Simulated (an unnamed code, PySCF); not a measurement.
Molecule: sum formula HBO, charge 0, multiplicity 1. 
Geometry from a B3LYP-D3(BJ)/def2-TZVP (unnamed code) optimisation:
SMILES: O[B]
```xyz
3

B     -0.2509    -0.5836    -0.6006
O      0.0479     0.2685     0.3281
H      0.8717     0.7704     0.3784
```
Charge 0, spin multiplicity 1.


Property: enthalpy of formation at 298 K (from the atomisation energy, B3LYP-D3(BJ)/def2-TZVP harmonic zero-point and thermal terms from PySCF, and the atoms' enthalpies of formation in the G2/97 table, which holds older values for B and Si; no spin-orbit terms, and no core term in the frozen-core levels), in kcal/mol. Valence correlation only, unless marked. Open shells are spin-unrestricted. Spin-orbit coupling is left out. Non-relativistic. The coupled-cluster limit lacks core correlation, which all-electron functionals hold. CBS marks a two-point X^-3 extrapolation of the correlation energy; Hartree-Fock from the larger set (for Q and 5 zeta extrapolated as (X+1)exp(-9√X)).

```json
[
 {"level": "BLYP-D4/def2-TZVPD", "program": "unnamed code + dftd4", "enthalpy of formation at 298 K (kcal/mol)": "-11.6"},
 {"level": "MP2/CBS(def2-TZVPP,def2-QZVPP)", "program": "unnamed code", "enthalpy of formation at 298 K (kcal/mol)": "-18.8"},
 {"level": "RI-MP2/aug-cc-pVQZ", "program": "unnamed code", "enthalpy of formation at 298 K (kcal/mol)": "-16.4"}
]
```

Predict the CCSD(T)/CBS(cc-pVQZ,cc-pV5Z) result (unnamed code).

-9.4 kcal/mol, so RI-MP2/aug-cc-pVQZ differs from it by -7.0 kcal/mol.
